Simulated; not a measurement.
Relaxations of different proposals for one formula. [hydrogen peroxide]+. Multiplicity 2 throughout.

Start A:

```xyz
4

O     -0.6354     0.0054     0.3180
O      0.6352     0.0127    -0.3182
H     -1.2389    -0.0260    -0.4360
H      1.2391     0.0079     0.4362
```
Charge +1, spin multiplicity 2.

Calculation: frozen-core CCSD(T)/def2-TZVP, unrestricted.

```tsv
	start	first stationary point	final structure	point group; torsions H3-O1-O2-H4 (°)	ΔE (kcal/mol)
A	reference geometry (rough parent molecule geometry)	minimum	same bonds	C2h; -180	0.0
B	torsions set: H3-O1-O2-H4 = -60 deg	minimum	same bonds	C2v; 0	8.9
C	flat 2D drawing taken as the geometry	minimum	same bonds	C2h; 180	0.0
D	torsions set: H3-O1-O2-H4 = 90 deg	minimum	same bonds	C2v; 0	8.9
E	torsions set: H3-O1-O2-H4 = 120 deg	minimum	same bonds	C2h; -180	0.0
```

ΔE is the electronic energy of the final structure above the lowest one found. Bonds are judged by distance (1.2 times the sum of covalent radii, 1.32 for bridging hydrogen, 1.5 where pieces are held stiffly; atoms across a flat four-ring of two O, N, S or halogen bridges, and doubly bridged s-block atoms, are not joined). A few starts can't show that the lowest structure is among them.
